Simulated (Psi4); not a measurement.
Dimer: HCl (SMILES Cl) (first 2 atoms) with H2S (SMILES S); geometry from B3LYP-D3(BJ)/def2-TZVP.
(charge 0, multiplicity 1):
```xyz
5

Cl    -0.235     0.316    -0.702
H     -0.512     0.486     0.557
S     -0.904     0.614     2.908
H      0.390     0.380     3.183
H     -1.219    -0.690     2.972
```

The numbers are results of SAPT0/jun-cc-pV(D+d)Z in Psi4, not measurements.

Q: Give the four SAPT terms and the total, and say what mostly holds the pair together.

A: electrostatics -6.44, exchange 9.18, induction -3.41, dispersion -1.96, total -2.62 kcal/mol; the largest attraction is electrostatics.
